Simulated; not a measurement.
System: fcc Al. Method: PBE (plane waves, PAW).

Settings: plane-wave cutoff 520 eV, 28×28×28 k mesh, Fermi–Dirac smearing of a width set by the program, scalar-relativistic PAW data made under PBE.

Computed at the level's own relaxed cell.

Hill averages of the elastic tensor: K = 78.0 GPa, G = 24.3 GPa. Volume 16.482 Å³/atom, mean atomic mass 26.982 u.

Question: Work out the density, the sound velocities of a polycrystal and the elastic Debye temperature, and Pugh's ratio at this level.

Answer: ρ = 1.66054 × 26.982/16.482 = 2.718 g/cm³. v_l = √[(K + 4G/3)/ρ] = 6.373 km/s and v_t = √(G/ρ) = 2.990 km/s. The mean follows from 3/v_m³ = 1/v_l³ + 2/v_t³: v_m = 3.366 km/s. Θ_D = (ħ/k_B) v_m (6π²/V)^(1/3) = 76.38 K Å s/km × 3.366 × 1.5316 Å⁻¹ = 394 K, counting all atoms of the cell. K/G = 3.21, to be set beside Pugh's rough bound of 1.75 between brittle and ductile metals.

The program is an electronic-structure code.
